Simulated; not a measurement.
Compare A (`CN=C(O)C=N`) with its isomer B (`N/C=C(\N)C=O`).

Isolated molecules relaxed with PBE0-D4/def2-TZVP; ΔE leaves out vibrations. CBS: MP2 limit from def2 TZ/QZ plus the TZ coupled-cluster correction, frozen cores. Functionals use def2-TZVPP. B3LYP here is the variant with VWN-RPA as its local correlation; programs differ in this. One conformer a species, not always the lowest.

(1) Which isomer does CCSD(T)/CBS put lower? Give the gap. (An estimate is asked.)

(2) Give E(B) − E(A) in kJ/mol with CCSD/def2-TZVPP, ωB97M-V, CCSD(T)/def2-TZVPP, PBE0-D4, MP2/def2-TZVPP, r2SCAN-D4, B3LYP. (Estimate.)

Largest T1 diagnostic: 0.016.

Results:

(1) Computed: B, by 27.2 kJ/mol.

(2) Computed: CCSD/def2-TZVPP -22.1, ωB97M-V -36.5, CCSD(T)/def2-TZVPP -21.8, PBE0-D4 -46.7, MP2/def2-TZVPP -31.5, r2SCAN-D4 -45.4, B3LYP -43.0. None reverses the order clearly.

Wall times of runs on species here (12 atoms): PBE0-D4/def2-TZVPP single point (2 runs), 3 to 3.2 s each; CCSD(T)/def2-TZVPP single point (2 runs), 4.6 to 5 min each. They ran on 4 threads of Arm Neoverse V1. The hosts were shared, and the program was a development build.
